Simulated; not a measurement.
Relaxation of hydrogen peroxide (intended: SMILES OO; torsions set: H3-O1-O2-H4 = 120 deg). Method: frozen-core CCSD(T)/def2-TZVP, restricted.

Input:
```yaml
crystal:
  periodic: [false, false, false]
  atoms:
    - { symbol: O, position_ang: [-0.569, -0.2241, 0.4326] }
    - { symbol: O, position_ang: [0.6931, -0.1798, -0.221] }
    - { symbol: H, position_ang: [-1.182, -0.2512, -0.3137] }
    - { symbol: H, position_ang: [1.0579, 0.6552, 0.1021] }
basis:
  gaussian: { orbitals: def2-TZVP }
correlation:
  method: ccsd_t
scf:
  omitted_lower_state_checks: [cluster_reference, increment]
magnetization:
  spin_polarized: false
relax:
  f_tol: 0.004
  max_steps: 150
  escape_saddle: false
```

Output:

```
[...]
perturbative tasks: 830 of 1650
perturbative tasks: 913 of 1650
perturbative tasks: 996 of 1650
perturbative tasks: 1079 of 1650
perturbative tasks: 1162 of 1650
perturbative tasks: 1245 of 1650
perturbative tasks: 1328 of 1650
perturbative tasks: 1411 of 1650
perturbative tasks: 1494 of 1650
perturbative tasks: 1577 of 1650
perturbative correction -0.48393556 eV, -0.0177843039 hartree
the calculation of the forces begins
relax step   4: F+E_penalty+E_count = -4118.58644307 eV  Δ(F+E_penalty+E_count) = -1.599e-4 eV  max|allowed force component| = 1.750e-2 eV/Å  Δτ_max = 0.0033 Å  (33 SCF iters, accepted)
these checks for a lower state are left out or cut short: starts, cluster_reference, orbital_swaps, neighbouring_geometries, increment
integrals: 0.04 GiB planned
551 factors; integrals over basis functions are off by at most 2.7e-4 eV
mean field: 0.10 GiB planned
mean field -4104.56472252 eV, -150.8399713788 hartree, gradient 4.0e-6 eV, S^2 0.000000; 0 other end points of the search recorded, 0 dependent functions left out
2 core orbitals not correlated
reference -4104.56472252 eV, -150.8399713788 hartree; 7, 7 occupied and 65, 65 virtual orbitals, 551 factors
densities: 0.22 GiB planned
second order -13.30636742 eV of doubles, -0.00000000 eV of singles
coupled cluster: 0.17 GiB planned
cycle   1  -13.13541864 eV  change    1.7e-1 eV  update   6.9e-2  0.17 s
cycle   2  -13.47476614 eV  change   -3.4e-1 eV  update   2.1e-2  0.19 s
cycle   3  -13.53758341 eV  change   -6.3e-2 eV  update   9.0e-3  0.18 s
cycle   4  -13.53642278 eV  change    1.2e-3 eV  update   2.1e-3  0.16 s
cycle   5  -13.53764922 eV  change   -1.2e-3 eV  update   9.2e-4  0.17 s
cycle   6  -13.53777145 eV  change   -1.2e-4 eV  update   3.4e-4  0.17 s
cycle   7  -13.53764869 eV  change    1.2e-4 eV  update   1.3e-4  0.18 s
cycle   8  -13.53762471 eV  change    2.4e-5 eV  update   5.7e-5  0.11 s
cycle   9  -13.53760775 eV  change    1.7e-5 eV  update   3.0e-5  0.10 s
cycle  10  -13.53760540 eV  change    2.3e-6 eV  update   1.3e-5  0.12 s
cycle  11  -13.53762508 eV  change   -2.0e-5 eV  update   4.6e-6  0.13 s
cycle  12  -13.53761861 eV  change    6.5e-6 eV  update   1.5e-6  0.14 s
perturbative tasks: 0 of 1650
perturbative tasks: 83 of 1650
perturbative tasks: 166 of 1650
perturbative tasks: 249 of 1650
perturbative tasks: 332 of 1650
perturbative tasks: 415 of 1650
perturbative tasks: 498 of 1650
perturbative tasks: 581 of 1650
perturbative tasks: 664 of 1650
perturbative tasks: 747 of 1650
perturbative tasks: 830 of 1650
perturbative tasks: 913 of 1650
perturbative tasks: 996 of 1650
perturbative tasks: 1079 of 1650
perturbative tasks: 1162 of 1650
perturbative tasks: 1245 of 1650
perturbative tasks: 1328 of 1650
perturbative tasks: 1411 of 1650
perturbative tasks: 1494 of 1650
perturbative tasks: 1577 of 1650
perturbative correction -0.48415658 eV, -0.0177924263 hartree
the calculation of the forces begins
relax step   5: F+E_penalty+E_count = -4118.58649772 eV  Δ(F+E_penalty+E_count) = -5.465e-5 eV  max|allowed force component| = 2.475e-3 eV/Å  Δτ_max = 0.0043 Å  (33 SCF iters, accepted)
these checks for a lower state are left out or cut short: starts, cluster_reference, orbital_swaps, neighbouring_geometries, increment
integrals: 0.04 GiB planned
551 factors; integrals over basis functions are off by at most 2.7e-4 eV
mean field: 0.10 GiB planned
mean field -4104.56440753 eV, -150.8399598032 hartree, gradient 1.5e-6 eV, S^2 0.000000; 0 other end points of the search recorded, 0 dependent functions left out
2 core orbitals not correlated
reference -4104.56440753 eV, -150.8399598032 hartree; 7, 7 occupied and 65, 65 virtual orbitals, 551 factors
densities: 0.22 GiB planned
second order -13.30665897 eV of doubles, -0.00000000 eV of singles
coupled cluster: 0.17 GiB planned
cycle   1  -13.13558177 eV  change    1.7e-1 eV  update   6.9e-2  0.13 s
cycle   2  -13.47499105 eV  change   -3.4e-1 eV  update   2.1e-2  0.10 s
cycle   3  -13.53783653 eV  change   -6.3e-2 eV  update   9.0e-3  0.12 s
cycle   4  -13.53667767 eV  change    1.2e-3 eV  update   2.1e-3  0.10 s
cycle   5  -13.53790457 eV  change   -1.2e-3 eV  update   9.2e-4  0.12 s
cycle   6  -13.53802772 eV  change   -1.2e-4 eV  update   3.4e-4  0.10 s
cycle   7  -13.53790426 eV  change    1.2e-4 eV  update   1.3e-4  0.11 s
cycle   8  -13.53787976 eV  change    2.5e-5 eV  update   5.7e-5  0.09 s
cycle   9  -13.53786381 eV  change    1.6e-5 eV  update   3.0e-5  0.10 s
cycle  10  -13.53786146 eV  change    2.4e-6 eV  update   1.4e-5  0.09 s
cycle  11  -13.53788099 eV  change   -2.0e-5 eV  update   4.6e-6  0.10 s
cycle  12  -13.53787454 eV  change    6.4e-6 eV  update   1.5e-6  0.10 s
perturbative tasks: 0 of 1650
perturbative tasks: 83 of 1650
perturbative tasks: 166 of 1650
perturbative tasks: 249 of 1650
perturbative tasks: 332 of 1650
perturbative tasks: 415 of 1650
perturbative tasks: 498 of 1650
perturbative tasks: 581 of 1650
perturbative tasks: 664 of 1650
perturbative tasks: 747 of 1650
perturbative tasks: 830 of 1650
perturbative tasks: 913 of 1650
perturbative tasks: 996 of 1650
perturbative tasks: 1079 of 1650
perturbative tasks: 1162 of 1650
perturbative tasks: 1245 of 1650
perturbative tasks: 1328 of 1650
perturbative tasks: 1411 of 1650
perturbative tasks: 1494 of 1650
perturbative tasks: 1577 of 1650
perturbative correction -0.48421958 eV, -0.0177947412 hartree
the calculation of the forces begins
relax step   6: F+E_penalty+E_count = -4118.58650165 eV  Δ(F+E_penalty+E_count) = -3.935e-6 eV  max|allowed force component| = 1.080e-4 eV/Å  Δτ_max = 0.0014 Å  (29 SCF iters, accepted)
these checks for a lower state are left out or cut short: cluster_reference, increment
integrals: 0.04 GiB planned
551 factors; integrals over basis functions are off by at most 2.7e-4 eV
mean field: 0.10 GiB planned
mean field -4104.56440753 eV, -150.8399598032 hartree, gradient 1.5e-6 eV, S^2 0.000000; 1 other end points of the search recorded, 0 dependent functions left out
2 core orbitals not correlated
reference -4104.56440753 eV, -150.8399598032 hartree; 7, 7 occupied and 65, 65 virtual orbitals, 551 factors
densities: 0.22 GiB planned
second order -13.30665897 eV of doubles, -0.00000000 eV of singles
coupled cluster: 0.17 GiB planned
cycle   1  -13.13558177 eV  change    1.7e-1 eV  update   6.9e-2  0.14 s
cycle   2  -13.47499105 eV  change   -3.4e-1 eV  update   2.1e-2  0.16 s
cycle   3  -13.53783653 eV  change   -6.3e-2 eV  update   9.0e-3  0.18 s
cycle   4  -13.53667766 eV  change    1.2e-3 eV  update   2.1e-3  0.15 s
cycle   5  -13.53790457 eV  change   -1.2e-3 eV  update   9.2e-4  0.11 s
cycle   6  -13.53802774 eV  change   -1.2e-4 eV  update   3.4e-4  0.12 s
cycle   7  -13.53790426 eV  change    1.2e-4 eV  update   1.3e-4  0.14 s
cycle   8  -13.53787968 eV  change    2.5e-5 eV  update   5.7e-5  0.13 s
cycle   9  -13.53786381 eV  change    1.6e-5 eV  update   3.0e-5  0.14 s
cycle  10  -13.53786146 eV  change    2.3e-6 eV  update   1.4e-5  0.13 s
cycle  11  -13.53788097 eV  change   -2.0e-5 eV  update   4.6e-6  0.13 s
cycle  12  -13.53787452 eV  change    6.5e-6 eV  update   1.5e-6  0.14 s
perturbative tasks: 0 of 1650
perturbative tasks: 83 of 1650
perturbative tasks: 166 of 1650
perturbative tasks: 249 of 1650
perturbative tasks: 332 of 1650
perturbative tasks: 415 of 1650
perturbative tasks: 498 of 1650
perturbative tasks: 581 of 1650
perturbative tasks: 664 of 1650
perturbative tasks: 747 of 1650
perturbative tasks: 830 of 1650
perturbative tasks: 913 of 1650
perturbative tasks: 996 of 1650
perturbative tasks: 1079 of 1650
perturbative tasks: 1162 of 1650
perturbative tasks: 1245 of 1650
perturbative tasks: 1328 of 1650
perturbative tasks: 1411 of 1650
perturbative tasks: 1494 of 1650
perturbative tasks: 1577 of 1650
perturbative correction -0.48421957 eV, -0.0177947411 hartree
the calculation of the forces begins
mean field evaluation 64: about -4104.5644 eV, gradient 1.5e-6 eV
Total energy: -4118.58650163 eV, -151.3552622566 hartree
Atom 0 at    -0.579683    -0.236380     0.450968 Å, force    -0.000066     0.000028    -0.000089 eV/Å
Atom 1 at     0.711987    -0.194297    -0.224958 Å, force     0.000024     0.000108     0.000015 eV/Å
Atom 2 at    -1.166803    -0.231016    -0.319452 Å, force     0.000052    -0.000032     0.000087 eV/Å
Atom 3 at     1.034500     0.661793     0.093443 Å, force    -0.000010    -0.000104    -0.000014 eV/Å
Dipole moment:    -0.098262     0.319903    -0.167858 e Å
Checks for a lower state left out: cluster_reference, increment
```

Vibrations at the relaxed geometry, end of the output:

```
perturbative tasks: 664 of 1650
perturbative tasks: 747 of 1650
perturbative tasks: 830 of 1650
perturbative tasks: 913 of 1650
perturbative tasks: 996 of 1650
perturbative tasks: 1079 of 1650
perturbative tasks: 1162 of 1650
perturbative tasks: 1245 of 1650
perturbative tasks: 1328 of 1650
perturbative tasks: 1411 of 1650
perturbative tasks: 1494 of 1650
perturbative tasks: 1577 of 1650
perturbative correction -0.48454267 eV, -0.0178066147 hartree
the calculation of the forces begins
Total energy: -4118.58650247 eV, -151.3552622878 hartree
Atom 0 at    -0.579683    -0.236380     0.450968 Å, force    -0.000068     0.000027    -0.000086 eV/Å
Atom 1 at     0.711987    -0.194297    -0.224958 Å, force     0.000026     0.000109     0.000015 eV/Å
Atom 2 at    -1.166803    -0.231016    -0.319452 Å, force     0.000052    -0.000032     0.000087 eV/Å
Atom 3 at     1.034500     0.661793     0.093443 Å, force    -0.000010    -0.000104    -0.000015 eV/Å
Dipole moment:    -0.098262     0.319903    -0.167858 e Å
Vibrations: 369.54 904.32 1303.37 1429.60 3760.99 3761.21 cm⁻¹, zero-point energy 0.714709 eV
Checks for a lower state left out: cluster_reference, increment
```

Outcome: the intended bonds are there; minimum. Bonds are judged by distance (1.2 times the sum of covalent radii, 1.32 for bridging hydrogen, 1.5 where pieces are held stiffly; atoms across a flat four-ring of two O, N, S or halogen bridges, and doubly bridged s-block atoms, are not joined).
